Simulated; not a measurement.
in.yaml

```yaml
crystal:
  periodic: [false, false, false]
  atoms:
    - {symbol: C, position_ang: [0.000000, -0.284291, 2.059111]}
    - {symbol: Ge, position_ang: [0.000000, 0.088210, 0.351243]}
    - {symbol: P, position_ang: [0.000000, -0.096781, -1.723012]}
    - {symbol: H, position_ang: [0.000000, 0.004635, 3.097890]}
basis:
  gaussian: {orbitals: cc-pVDZ}
total_charge: 1
magnetization: {spin_polarized: false, initial_magnetization: 1}
correlation: {method: bccd_t, electrons: outside_noble_gas}
scf: {lower_state_search: light}
```

```sh
$ dft run in.yaml --threads 1 --pin off --events-out ev --progress --plain --max-ram 2393MiB
```

Output:

```
698 factors; integrals over basis functions are off by at most 6.5e-4 eV
mean field evaluation 1: about -66769.7356 eV, gradient 4.4e1 eV
mean field evaluation 2: about -66769.7435 eV, gradient 4.4e1 eV
mean field evaluation 4: about -66776.5568 eV, gradient 1.0e1 eV
mean field evaluation 8: about -66777.8193 eV, gradient 1.9e0 eV
mean field evaluation 16: about -66778.0137 eV, gradient 3.0e-6 eV
mean field evaluation 32: about -66777.7159 eV, gradient 5.6e0 eV
mean field evaluation 64: about -66777.8797 eV, gradient 7.5e-1 eV
mean field evaluation 96: about -66777.8902 eV, gradient 2.2e-6 eV
mean field evaluation 128: about -66778.0129 eV, gradient 1.9e-1 eV
mean field evaluation 160: about -66777.8829 eV, gradient 2.8e-1 eV
...
cycle  18  -9.24534129 eV  change   -1.3e-3 eV  update   6.0e-4
cycle  19  -9.24543059 eV  change   -8.9e-5 eV  update   3.4e-4
cycle  20  -9.24538346 eV  change    4.7e-5 eV  update   2.8e-4
cycle  21  -9.24541541 eV  change   -3.2e-5 eV  update   2.3e-4
cycle  22  -9.24539348 eV  change    2.2e-5 eV  update   1.9e-4
cycle  23  -9.24528216 eV  change    1.1e-4 eV  update   1.3e-4
cycle  24  -9.24535256 eV  change   -7.0e-5 eV  update   5.8e-5
cycle  25  -9.24528090 eV  change    7.2e-5 eV  update   3.4e-5
cycle  26  -9.24528326 eV  change   -2.4e-6 eV  update   1.8e-5
cycle  27  -9.24528309 eV  change    1.8e-7 eV  update   9.7e-6
perturbative correction -0.56679832 eV, -0.0208294542 hartree
WARN: the results are in doubt because among natural orbitals full CI differs from the method by -0.187 eV
Total energy: -66787.82577940 eV, -2454.4073269789 hartree
In doubt: among natural orbitals full CI differs from the method by -0.187 eV
```

Ran on 1 thread of Arm Neoverse V2, shared host: 70 s wall, 0.25 GiB peak host memory.
